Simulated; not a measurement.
This geometry of C3H6S (10 atoms, charge 0, multiplicity 1) is a first-order saddle point.

Method: RKS PBE-D4/6-31G*.

```xyz
10
Properties=species:S:1:pos:R:3
C -0.446 0.767 -0.944
C -0.451 -0.399 0.005
C 0.753 -0.505 0.917
S -1.682 -1.493 0.065
H -1.335 0.780 -1.590
H -0.392 1.714 -0.373
H 0.468 0.739 -1.569
H 0.431 -0.466 1.972
H 1.246 -1.483 0.781
H 1.491 0.295 0.740
```

(1) Which two structures does it join? (They come from a converged band through this point; their orientation in space is the band's.)

(2) How far does it lie above each of them?

Answers

(1) No bond is made or broken. The dihedral S4–C2–C3–H8 goes from -127 to 0°.

Image 0:

```xyz
10
Properties=species:S:1:pos:R:3
C -0.490 0.811 -0.858
C -0.411 -0.461 -0.053
C 0.762 -0.546 0.890
S -1.525 -1.666 -0.191
H -1.309 0.784 -1.590
H -0.643 1.673 -0.180
H 0.468 0.998 -1.379
H 0.797 0.348 1.543
H 0.727 -1.453 1.508
H 1.707 -0.539 0.313
```

Image 6:

```xyz
10
Properties=species:S:1:pos:R:3
C -0.411 0.722 -0.974
C -0.486 -0.377 0.056
C 0.727 -0.506 0.941
S -1.796 -1.363 0.203
H -1.324 0.774 -1.584
H -0.244 1.698 -0.479
H 0.462 0.562 -1.636
H 0.617 -1.320 1.670
H 1.630 -0.685 0.326
H 0.908 0.445 1.480
```

(2) 0.039 eV above the first and 0.039 eV above the second. This is the barrier of this one path; another mechanism may lie lower.

Time of the run: 2 min on 1 thread of Arm Neoverse V1, with other jobs on the host, peak memory 0.25 GiB.
